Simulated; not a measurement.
Input file for the program: R-CCSD(T)/aug-cc-pV(D+d)Z on Si2H6 (SMILES [SiH3][SiH3]). Files ending in .json are basis or fitting sets from the Basis Set Exchange.

Input:
```yaml
crystal:
  periodic: [false, false, false]
  atoms:
    - {symbol: Si, position_ang: [1.01677842, -0.13381436, 3.68165646]}
    - {symbol: Si, position_ang: [-1.13154223, 0.46763149, 2.96148175]}
    - {symbol: H, position_ang: [1.81496572, -0.67385953, 2.55449557]}
    - {symbol: H, position_ang: [0.93083401, -1.17096000, 4.73863268]}
    - {symbol: H, position_ang: [1.72125695, 1.04841343, 4.23512421]}
    - {symbol: H, position_ang: [-1.05309844, 1.51219835, 1.91209080]}
    - {symbol: H, position_ang: [-1.91600732, 1.00041735, 4.10243329]}
    - {symbol: H, position_ang: [-1.84138958, -0.71066948, 2.40800976]}
basis:
  gaussian:
    orbitals: aug-cc-pV_D+d_Z.json
magnetization: {spin_polarized: false}
correlation: {method: ccsd_t, electrons: outside_noble_gas}
scf: {lower_state_search: off}
```

The log:

```
WARN dft: RAYON_NUM_THREADS=1 ignored (pool sized by the plan → 1); use --threads N
Functional definition: HF
these checks for a lower state are left out or cut short: stability, starts, cluster_reference, orbital_swaps, neighbouring_geometries, increment
integrals: 0.22 GiB planned
1194 factors; integrals over basis functions are off by at most 6.7e-4 eV
mean field: 0.33 GiB planned
mean field evaluation 1: about -15818.1712 eV, gradient 1.3e1 eV
mean field evaluation 2: about -15818.2324 eV, gradient 1.3e1 eV
mean field evaluation 4: about -15819.4121 eV, gradient 5.5e-1 eV
mean field evaluation 8: about -15819.4142 eV, gradient 1.2e-4 eV
mean field -15819.41418390 eV, -581.3527484741 hartree, gradient 2.4e-6 eV, S^2 0.000000; 0 other end points of the search recorded, 0 dependent functions left out
10 core orbitals not correlated
reference -15819.41418390 eV, -581.3527484741 hartree; 7, 7 occupied and 101, 101 virtual orbitals, 1194 factors
second order -6.08439465 eV of doubles, -0.00000000 eV of singles
coupled cluster: 0.51 GiB planned
cycle   1  -7.15540329 eV  change    -1.1e0 eV  update   7.7e-2
cycle   2  -7.52925002 eV  change   -3.7e-1 eV  update   2.6e-2
cycle   3  -7.54173088 eV  change   -1.2e-2 eV  update   6.4e-3
cycle   4  -7.53843766 eV  change    3.3e-3 eV  update   2.3e-3
cycle   5  -7.53780449 eV  change    6.3e-4 eV  update   6.5e-4
cycle   6  -7.53774093 eV  change    6.4e-5 eV  update   1.7e-4
cycle   7  -7.53773953 eV  change    1.4e-6 eV  update   4.4e-5
cycle   8  -7.53774924 eV  change   -9.7e-6 eV  update   1.2e-5
perturbative correction -0.19199667 eV, -0.0070557474 hartree
Total energy: -15827.14392981 eV, -581.6368113969 hartree
Checks for a lower state left out: stability, starts, cluster_reference, orbital_swaps, neighbouring_geometries, increment
```

The run converged.

Cost: around 8 core-seconds (rough).
